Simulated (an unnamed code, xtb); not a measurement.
A geometry optimisation of C2H3F3 with r2SCAN-D4/def2-SVP

The starting geometry of this gas-phase singlet has its atoms placed at random.

```xyz
8

C    -1.0505   -0.0016    0.6828
C     0.8107    0.0411   -0.0261
F    -1.8751   -0.7574   -0.9663
F     1.6773   -1.3393    0.8126
F     1.0274    0.3829    1.6444
H    -0.6948   -0.4449   -0.7570
H     0.0740    0.3760   -1.0336
H    -1.6439   -0.1144   -0.2208
```

One run relaxed it with r2SCAN-D4/def2-SVP. What is a likely outcome?

It ends as `FCC(F)F`. Distances that change by over a tenth: C2–H7 (1.29 → 1.11 Å). Contacts that open: F3–H8 (1.01 → 2.03 Å). Contacts that close: C1–C2 (1.99 → 1.51 Å), C1–F3 (1.99 → 1.37 Å), C1–H6 (1.55 → 1.10 Å), C2–F4 (1.83 → 1.36 Å), C2–F5 (1.72 → 1.35 Å).

The energy falls by 18.92 eV over 55 steps:

```
step  E − E(last) (eV)
   1            18.921
   7             5.722
  13             5.103
  19             4.779
  25             4.745
  31             4.736
  37             4.454
  43             4.078
  49             0.482
  55             0.000
```

Final geometry (Å):

```
atom    x (Å)    y (Å)    z (Å)
   C  -0.9268  -0.3806  -0.2316
   C   0.4814  -0.1512   0.2636
   F  -0.9430  -0.2950  -1.6009
   F   0.4865  -0.3228   1.6127
   F   0.8635   1.1203  -0.0058
   H  -1.5836   0.3919   0.2043
   H   1.2160  -0.8401  -0.1927
   H  -1.2690  -1.3801   0.0866
```

From the same start GFN2-xTB reaches the same bonding as this run.

From so rough a start the end depends on the optimiser's path, so another program may land elsewhere. No frequencies were run, so the end isn't proven a minimum. Run with the unnamed code, 2.1 min on 1 thread of Intel(R) Xeon(R) Platinum 8488C (Sapphire Rapids), with other jobs on the host.
